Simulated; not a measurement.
in.yaml

```yaml
crystal:
  periodic: [false, false, false]
  atoms:
    - {symbol: I, position_ang: [0.000000, -0.031039, 0.000001]}
    - {symbol: H, position_ang: [0.000000, 1.953949, -2.018530]}
    - {symbol: H, position_ang: [0.000000, 1.954032, 2.018450]}
basis:
  gaussian: {orbitals: def2-SVP}
total_charge: 1
correlation: {active_space: {window: {electrons: 2, orbitals: 2}, states: [{multiplicity: 2, weights: [-1, 1]}]}}
accuracy: high
scf: {omitted_lower_state_checks: [cluster_reference]}
```

```sh
$ dft run in.yaml --threads 1 --pin off --events-out ev --progress --plain --max-ram 2393MiB
```

(1) What does the program do with this input?

Answers

(1) Refused. The input was made wrong on purpose (impossible set of states or weights), so the run isn't a sound calculation of what was asked.
```
Error: set 0 asks for 2 states and needs as many positive weights; it has [-1.0, 1.0]
```

Time and hardware: the calculation behind this (3 atoms in its input) lasted 0.03 s of wall time on one thread of Arm Neoverse N1. The host was shared with other jobs. The program was a development build.
